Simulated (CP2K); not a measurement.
# C2H4Cl2 (1,2-dichloroethane): GFN1-xTB

What is the energy change on altering one bond length of C2H4Cl2 (1,2-dichloroethane) at GFN1-xTB? 

The calculation is run with CP2K 2026.2.

6 further runs of the same task are left out: 6 that didn't finish.

### Step 1. Starting point

C2H4Cl2: 8 atoms, total charge 0, spin state singlet. As SMILES, `ClCCCl`. Geometry: relaxed at PBE0-D4/def2-TZVP. This is one conformer, not always the lowest.

Bond lengths: Cl1–C2 1.776 Å, C2–C3 1.504 Å, C3–Cl4 1.776 Å, C2–H5 1.091 Å, C2–H6 1.089 Å, C3–H7 1.091 Å, C3–H8 1.089 Å. Some angles: Cl1–C2–C3 112.5°, C2–C3–Cl4 112.5°, Cl1–C2–H5 107.0°, Cl1–C2–H6 107.4°, C3–C2–H5 109.3°, C3–C2–H6 111.2°, C2–C3–H7 109.3°, C2–C3–H8 111.2°, Cl4–C3–H7 107.0°, Cl4–C3–H8 107.4°.

### Step 2. The energy at GFN1-xTB

molecule.xyz

```xyz
8

Cl    -2.043530     0.146710    -0.469250
C     -0.462920     0.562090     0.226000
C      0.627600    -0.371560    -0.222240
Cl     0.432340    -2.010930     0.432390
H     -0.226170     1.575680    -0.101920
H     -0.570340     0.551100     1.309740
H      1.589520     0.001780     0.133100
H      0.653500    -0.454880    -1.307840
```

calc.inp

```
&GLOBAL
    PROJECT calc
    RUN_TYPE ENERGY
    PRINT_LEVEL MEDIUM
&END GLOBAL

&FORCE_EVAL
    METHOD QUICKSTEP
    &DFT
        CHARGE 0
        MULTIPLICITY 1
        ! Quickstep
        &QS
            METHOD XTB
            EPS_DEFAULT 1.0E-10
            &XTB
                GFN_TYPE TBLITE
                &TBLITE
                    METHOD GFN1
                &END TBLITE
                CHECK_ATOMIC_CHARGES F
            &END XTB
        &END QS
        ! no periodic images
        &POISSON
            PERIODIC NONE
            POISSON_SOLVER ANALYTIC
        &END POISSON
        ! self-consistent field
        &SCF
            SCF_GUESS ATOMIC
            EPS_SCF 1.0E-07
            MAX_SCF 150
            ADDED_MOS 2
            &DIAGONALIZATION
                ALGORITHM STANDARD
            &END DIAGONALIZATION
            &MIXING
                METHOD DIRECT_P_MIXING
                ALPHA 0.4
            &END MIXING
            &SMEAR ON
                METHOD FERMI_DIRAC
                ELECTRONIC_TEMPERATURE [K] 300
            &END SMEAR
        &END SCF
        ! extra output
        &PRINT
            &MOMENTS
                PERIODIC F
                REFERENCE COM
                MAX_MOMENT 1
            &END MOMENTS
            &MO ON
                ENERGIES T
                OCCUPATION_NUMBERS T
                NDIGITS 6
                &EACH
                    QS_SCF 0
                &END EACH
                ADD_LAST NUMERIC
            &END MO
            &HIRSHFELD OFF
            &END HIRSHFELD
        &END PRINT
    &END DFT
    ! atoms, cell and kinds
    &SUBSYS
        ! vacuum box
        &CELL
            ABC [angstrom] 19.6 19.6 18.6
            PERIODIC NONE
        &END CELL
        &TOPOLOGY
            COORD_FILE_NAME molecule.xyz
            COORD_FILE_FORMAT XYZ
            &CENTER_COORDINATES
            &END CENTER_COORDINATES
        &END TOPOLOGY
    &END SUBSYS
&END FORCE_EVAL
```

Command:

```sh
OMP_NUM_THREADS=1 cp2k.psmp -i calc.inp -o calc.out
```

Log:

```text
CP2K| version string:                                       CP2K version 2026.2
[...]
 GLOBAL| Method name                                                        CP2K
[...]
 GLOBAL| Run type                                                         ENERGY
[...]
                             - Atoms:                                          8
[...]
                             - Spherical basis functions:                     34
[...]
 Number of electrons:                                                         26
[...]
  *** SCF run converged in     9 steps ***
[...]
  Fermi energy:                                                -0.24810730383606
[...]
 TB_DIPOLE| Moment [Debye]          1.46242507       1.69204730       0.03345595
 TB_DIPOLE| Derivative [a.u.]       0.00000000       0.00000000       0.00000000
[...]
 ENERGY| Total FORCE_EVAL ( QS ) energy [hartree]            -14.883311324783881
[...]
```

Run time: 0.22 s. Hardware: 1 thread of Arm Neoverse V2, shared host.

### Step 3. The distorted shape

molecule.xyz

```xyz
8

Cl    -2.915943     0.893628    -0.110659
C     -1.335333     1.309008     0.584591
C      0.627600    -0.371560    -0.222240
Cl     0.432340    -2.010930     0.432390
H     -1.098583     2.322598     0.256671
H     -1.442753     1.298018     1.668331
H      1.589520     0.001780     0.133100
H      0.653500    -0.454880    -1.307840
```

qs.inp

```
&GLOBAL
  PROJECT qs
  RUN_TYPE ENERGY
  PRINT_LEVEL MEDIUM
&END GLOBAL
&FORCE_EVAL
  METHOD Quickstep
  &DFT
    CHARGE 0
    MULTIPLICITY 1
    &QS
      METHOD XTB
      EPS_DEFAULT 1.0E-10
      &XTB
        GFN_TYPE TBLITE
        &TBLITE
          METHOD GFN1
        &END TBLITE
        CHECK_ATOMIC_CHARGES F
      &END XTB
    &END QS
    &POISSON
      PERIODIC NONE
      POISSON_SOLVER ANALYTIC
    &END POISSON
    &SCF
      SCF_GUESS ATOMIC
      EPS_SCF 1.0E-07
      MAX_SCF 150
      ADDED_MOS 2
      &DIAGONALIZATION
        ALGORITHM STANDARD
      &END DIAGONALIZATION
      &MIXING
        METHOD DIRECT_P_MIXING
        ALPHA 0.4
      &END MIXING
      &SMEAR ON
        METHOD FERMI_DIRAC
        ELECTRONIC_TEMPERATURE [K] 300
      &END SMEAR
    &END SCF
    &PRINT
      &MOMENTS
        PERIODIC F
        REFERENCE COM
        MAX_MOMENT 1
      &END MOMENTS
      &MO ON
        ENERGIES T
        OCCUPATION_NUMBERS T
        NDIGITS 6
        &EACH
          QS_SCF 0
        &END EACH
        ADD_LAST NUMERIC
      &END MO
      &HIRSHFELD OFF
      &END HIRSHFELD
    &END PRINT
  &END DFT
  &SUBSYS
    &CELL
      ABC [angstrom] 20.5 20.3 19
      PERIODIC NONE
    &END CELL
    &TOPOLOGY
      COORD_FILE_NAME molecule.xyz
      COORD_FILE_FORMAT XYZ
      &CENTER_COORDINATES
      &END CENTER_COORDINATES
    &END TOPOLOGY
  &END SUBSYS
&END FORCE_EVAL
```

Command:

```sh
OMP_NUM_THREADS=1 cp2k.psmp -i qs.inp -o qs.out
```

Log:

```text
CP2K| version string:                                       CP2K version 2026.2
[...]
 GLOBAL| Method name                                                        CP2K
[...]
 GLOBAL| Run type                                                         ENERGY
[...]
                             - Atoms:                                          8
[...]
                             - Spherical basis functions:                     34
[...]
 Number of electrons:                                                         26
[...]
  *** SCF run converged in    11 steps ***
[...]
  Fermi energy:                                                -0.38493504340847
[...]
 TB_DIPOLE| Moment [Debye]          0.82786835       0.95774027       0.01893630
 TB_DIPOLE| Derivative [a.u.]       0.00000000       0.00000000       0.00000000
[...]
 ENERGY| Total FORCE_EVAL ( QS ) energy [hartree]            -14.730180838155768
[...]
```

Run time: 0.22 s. Hardware: 1 thread of Arm Neoverse V2, shared host.

### Step 4. What came out

Level: GFN1-xTB.

```
                                                         quantity         value
                                        first shape: total energy  -14.88331 Eh
           first shape: dipole moment (from atomic charges alone)        2.24 D
                                         first shape: HOMO energy     -12.39 eV
                                         first shape: LUMO energy      -5.86 eV
                                       first shape: HOMO–LUMO gap       6.54 eV
                                   first shape: dispersion energy  -7.19 kJ/mol
                                    distorted shape: total energy  -14.73018 Eh
       distorted shape: dipole moment (from atomic charges alone)        1.27 D
                                     distorted shape: HOMO energy     -11.06 eV
                                     distorted shape: LUMO energy      -9.89 eV
                                   distorted shape: HOMO–LUMO gap       1.18 eV
                               distorted shape: dispersion energy  -6.75 kJ/mol
energy change with the C2–C3 bond stretched from 1.504 to 2.707 Å      4.167 eV
```

What this shows: One bond (distorted shape) is far stretched, which a spin-restricted single reference describes badly. With the C2–C3 bond stretched from 1.504 to 2.707 Å the energy rises by 4.17 eV (402 kJ/mol). The first shape isn't relaxed at this level, so the change isn't measured from a minimum. A restricted reference can't describe the breaking bond well at this length. The dipole (first shape) comes from point charges on the atoms alone, without atomic dipoles, so it is partial. The dipole (distorted shape) comes from point charges on the atoms alone, without atomic dipoles, so it is partial.
